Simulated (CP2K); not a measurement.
# CH6B2 (SMILES BBC) at PM6

Aim: the energy change on altering one bond length of CH6B2 at PM6, from 2 runs. 

Program for the calculation: CP2K 2026.2.

1 further run of the same task is left out (it didn't finish).

## Step 1: Starting point

CH6B2 has 9 atoms, charge 0, and is taken as a singlet. SMILES: `BBC`. Geometry: relaxed at GFN2-xTB.

Bond lengths: B1–B2 1.624 Å, B2–C3 1.584 Å, B1–H4 1.174 Å, B1–H5 1.174 Å, B2–H6 1.180 Å, C3–H7 1.087 Å, C3–H8 1.091 Å, C3–H9 1.089 Å. Some angles: B1–B2–C3 124.5°, B1–B2–H6 121.2°, C3–B2–H6 114.3°, B2–B1–H4 122.7°, B2–B1–H5 122.9°, B2–C3–H7 115.0°, B2–C3–H8 107.7°, B2–C3–H9 112.4°, H4–B1–H5 114.4°, H7–C3–H8 107.2°.

## Step 2: Energy and forces at PM6

Contents of calc.inp:

```
&GLOBAL
  PROJECT calc
  RUN_TYPE ENERGY_FORCE
  PRINT_LEVEL MEDIUM
&END GLOBAL

&FORCE_EVAL
  METHOD QS
  &DFT
    CHARGE 0
    MULTIPLICITY 1
    &QS
      METHOD PM6
      EPS_DEFAULT 1.0E-10
      &SE
        &COULOMB
          CUTOFF [angstrom] 50
          RC_RANGE [angstrom] 0
        &END COULOMB
        &EXCHANGE
          CUTOFF [angstrom] 50
          RC_RANGE [angstrom] 0
        &END EXCHANGE
      &END SE
    &END QS
    &POISSON
      PERIODIC NONE
      POISSON_SOLVER ANALYTIC
    &END POISSON
    &SCF
      SCF_GUESS ATOMIC
      EPS_SCF 1.0E-07
      MAX_SCF 40
      &OT ON
        MINIMIZER DIIS
        PRECONDITIONER FULL_ALL
      &END OT
      &OUTER_SCF
        EPS_SCF 1.0E-07
        MAX_SCF 5
      &END OUTER_SCF
    &END SCF
    &PRINT
      &MOMENTS
        PERIODIC F
        REFERENCE COM
        MAX_MOMENT 1
      &END MOMENTS
      &MO_CUBES
        NLUMO 3
        NHOMO -1
        WRITE_CUBE F
      &END MO_CUBES
      &HIRSHFELD OFF
      &END HIRSHFELD
    &END PRINT
  &END DFT
  &SUBSYS
    &CELL
      ABC [angstrom] 14.9 14.8 16.3
      PERIODIC NONE
    &END CELL
    &COORD
      B     -0.660340     0.793440    -1.217020
      B      0.314440     0.494020     0.046380
      C      0.296510    -0.843040     0.895940
      H     -0.383850     0.492300    -2.317730
      H     -1.689980     1.347700    -1.110710
      H      1.132010     1.274250     0.385690
      H     -0.574200    -1.475210     0.738420
      H      1.174040    -1.427300     0.614830
      H      0.391370    -0.656150     1.964210
    &END COORD
    &TOPOLOGY
      &CENTER_COORDINATES
      &END CENTER_COORDINATES
    &END TOPOLOGY
  &END SUBSYS
  &PRINT
    &FORCES ON
    &END FORCES
  &END PRINT
&END FORCE_EVAL
```

Launch:

```
OMP_NUM_THREADS=1 cp2k.psmp calc.inp > calc.out
```

Output:

```text
CP2K| version string:                                       CP2K version 2026.2
[...]
 GLOBAL| Method name                                                        CP2K
[...]
 GLOBAL| Run type                                                   ENERGY_FORCE
[...]
                             - Atoms:                                          9
[...]
                             - Spherical basis functions:                     18
[...]
 Number of electrons:                                                         16
[...]
     1 OT DIIS     0.15E+00    0.0     0.34980129        -8.6508647859 -8.65E+00
[...]
     5 OT DIIS     0.15E+00    0.0     0.00000006       -11.4938147103 -2.11E-12
  *** SCF run converged in     5 steps ***
  Core-core repulsion energy [eV]:                            663.00970217059478
  Core Hamiltonian energy [eV]:                              -464.00454643197975
  Two-electron integral energy [eV]:                        -1023.53551959493484
  Electronic energy [eV]:                                    -975.77230622944717
  Total energy [eV]:                                         -312.76260405885245
  Atomic reference energy [eV]:                               314.49234242488757
  Heat of formation [kcal/mol]:                                39.88871748699898
[...]
 SE_DIPOLE| Moment [Debye]         -0.19657934       0.35876901      -0.20075950
 SE_DIPOLE| Derivative [a.u.]       0.00000000       0.00000000       0.00000000
 *** WARNING in qs_scf_post_se.F:140 :: Printing of MO cube files not ***
 *** implemented for Semi-Empirical method.                           ***
 ENERGY| Total FORCE_EVAL ( QS ) energy [hartree]            -11.493814710327555
 FORCES| Atomic forces [hartree/bohr]
 FORCES|   Atom     x               y               z               |f|
 FORCES|      1  7.65968191E-03 -5.83827132E-03  1.24976835E-02   1.57780934E-02
 FORCES|      2 -7.26298135E-03 -1.05901239E-02 -7.78083872E-04   1.28649538E-02
 FORCES|      3 -3.96482811E-03  5.10464329E-03 -8.48888030E-03   1.06695048E-02
 FORCES|      4  5.51980303E-03 -2.68479330E-03 -3.44551737E-03   7.03902909E-03
 FORCES|      5 -3.67650145E-03  3.16727742E-03  5.08952888E-03   7.03218412E-03
 FORCES|      6  1.65697922E-03  5.74654208E-03 -1.86860075E-03   6.26577966E-03
 FORCES|      7 -1.87465683E-03  1.27050503E-03 -1.13158927E-03   2.53160335E-03
 FORCES|      8  2.78873805E-03  7.31293182E-05 -2.71065872E-03   3.88974016E-03
 FORCES|      9 -8.46234473E-04  3.75109141E-03  8.36117874E-04   3.93521189E-03
 FORCES| Sum    -1.51788304E-16  2.81025203E-16  4.02455846E-16
 FORCES| Total atomic force                                       5.13795253E-16
[...]
```

Wall time 0.5 s (1 thread of Arm Neoverse V2, shared host).

## Step 3: The distorted shape at the same level

Contents of qs.inp:

```
&GLOBAL
    PROJECT qs
    RUN_TYPE ENERGY_FORCE
    PRINT_LEVEL MEDIUM
&END GLOBAL
&FORCE_EVAL
    METHOD Quickstep
    &DFT
        CHARGE 0
        MULTIPLICITY 1
        # Quickstep
        &QS
            METHOD PM6
            EPS_DEFAULT 1.0E-10
            &SE
                &COULOMB
                    CUTOFF [angstrom] 50
                    RC_RANGE [angstrom] 0
                &END COULOMB
                &EXCHANGE
                    CUTOFF [angstrom] 50
                    RC_RANGE [angstrom] 0
                &END EXCHANGE
            &END SE
        &END QS
        &POISSON
            PERIODIC NONE
            POISSON_SOLVER ANALYTIC
        &END POISSON
        # SCF settings
        &SCF
            SCF_GUESS ATOMIC
            EPS_SCF 1.0E-07
            MAX_SCF 40
            &OT ON
                MINIMIZER DIIS
                PRECONDITIONER FULL_ALL
            &END OT
            &OUTER_SCF
                EPS_SCF 1.0E-07
                MAX_SCF 5
            &END OUTER_SCF
        &END SCF
        # extra output
        &PRINT
            &MOMENTS
                PERIODIC F
                REFERENCE COM
                MAX_MOMENT 1
            &END MOMENTS
            &MO_CUBES
                NLUMO 3
                NHOMO -1
                WRITE_CUBE F
            &END MO_CUBES
            &HIRSHFELD OFF
            &END HIRSHFELD
        &END PRINT
    &END DFT
    # structure
    &SUBSYS
        &CELL
            ABC [angstrom] 14.9 14.9 16.3
            PERIODIC NONE
        &END CELL
        &COORD
            B     -0.486168     0.919896    -1.185510
            B      0.488612     0.620476     0.077890
            C      0.470682    -0.716584     0.927450
            H     -0.209678     0.618756    -2.286220
            H     -1.515808     1.474156    -1.079200
            H      1.306182     1.400706     0.417200
            H     -0.574200    -1.475210     0.738420
            H      1.348212    -1.300844     0.646340
            H      0.565542    -0.529694     1.995720
        &END COORD
        &TOPOLOGY
            &CENTER_COORDINATES
            &END CENTER_COORDINATES
        &END TOPOLOGY
    &END SUBSYS
    # extra output
    &PRINT
        &FORCES ON
        &END FORCES
    &END PRINT
&END FORCE_EVAL
```

Launch:

```
OMP_NUM_THREADS=1 cp2k.psmp qs.inp > qs.out
```

Output:

```text
CP2K| version string:                                       CP2K version 2026.2
[...]
 GLOBAL| Method name                                                        CP2K
[...]
 GLOBAL| Run type                                                   ENERGY_FORCE
[...]
                             - Atoms:                                          9
[...]
                             - Spherical basis functions:                     18
[...]
 Number of electrons:                                                         16
[...]
     1 OT DIIS     0.15E+00    0.0     0.34144927        -8.7166539106 -8.72E+00
[...]
     5 OT DIIS     0.15E+00    0.0     0.00000005       -11.4753533925 -1.55E-12
  *** SCF run converged in     5 steps ***
  Core-core repulsion energy [eV]:                            654.31562890235409
  Core Hamiltonian energy [eV]:                              -461.35899607302326
  Two-electron integral energy [eV]:                        -1010.43375776481082
  Electronic energy [eV]:                                    -966.57587495542873
  Total energy [eV]:                                         -312.26024605307458
  Atomic reference energy [eV]:                               314.49234242488757
  Heat of formation [kcal/mol]:                                51.47336922582742
[...]
 SE_DIPOLE| Moment [Debye]         -0.06238221       0.48318136      -0.20054382
 SE_DIPOLE| Derivative [a.u.]       0.00000000       0.00000000       0.00000000
 *** WARNING in qs_scf_post_se.F:140 :: Printing of MO cube files not ***
 *** implemented for Semi-Empirical method.                           ***
 ENERGY| Total FORCE_EVAL ( QS ) energy [hartree]            -11.475353392504555
 FORCES| Atomic forces [hartree/bohr]
 FORCES|   Atom     x               y               z               |f|
 FORCES|      1  8.07315946E-03 -5.59261162E-03  1.26956797E-02   1.60509654E-02
 FORCES|      2 -1.02772312E-02 -1.60502654E-02  8.14291235E-04   1.90760470E-02
 FORCES|      3 -5.86493746E-02 -3.32228269E-02 -1.92873925E-02   7.01106902E-02
 FORCES|      4  5.39900648E-03 -2.78782226E-03 -3.47063024E-03   6.99760660E-03
 FORCES|      5 -3.74820202E-03  3.07349041E-03  5.04946587E-03   6.99946193E-03
 FORCES|      6  1.71245839E-03  5.48092474E-03 -1.68221446E-03   5.98355206E-03
 FORCES|      7  6.46796393E-02  4.88737277E-02  1.09903513E-02   8.18100534E-02
 FORCES|      8 -2.62321082E-03 -8.71846275E-04 -2.83731634E-03   3.96127693E-03
 FORCES|      9 -4.56624498E-03  1.09722955E-03 -2.27223462E-03   5.21704477E-03
 FORCES| Sum    -6.93889390E-18 -6.93889390E-18 -2.16840434E-16
 FORCES| Total atomic force                                       2.17062366E-16
[...]
```

It took 0.5 s on 1 thread of Arm Neoverse V2, shared host.

## Step 4: What came out

Level: PM6.

| quantity | value |
| --- | --- |
| first shape: total energy | -11.49381 Eh |
| first shape: dipole moment | 0.46 D |
| first shape: heat of formation at this unrelaxed shape | 39.9 kcal/mol |
| first shape: largest force on an atom | 0.811 eV/Å |
| distorted shape: total energy | -11.47535 Eh |
| distorted shape: dipole moment | 0.53 D |
| distorted shape: heat of formation at this unrelaxed shape | 51.5 kcal/mol |
| distorted shape: largest force on an atom | 4.207 eV/Å |
| energy change with the C3–H7 bond stretched from 1.087 to 1.305 Å | 0.502 eV |

With the C3–H7 bond stretched from 1.087 to 1.305 Å the energy rises by 0.50 eV (11.6 kcal/mol). The first shape isn't relaxed at this level, so the change isn't measured from a minimum. The largest force (first shape) is 0.81 eV/Å: the shape isn't a stationary point for this species at this level.
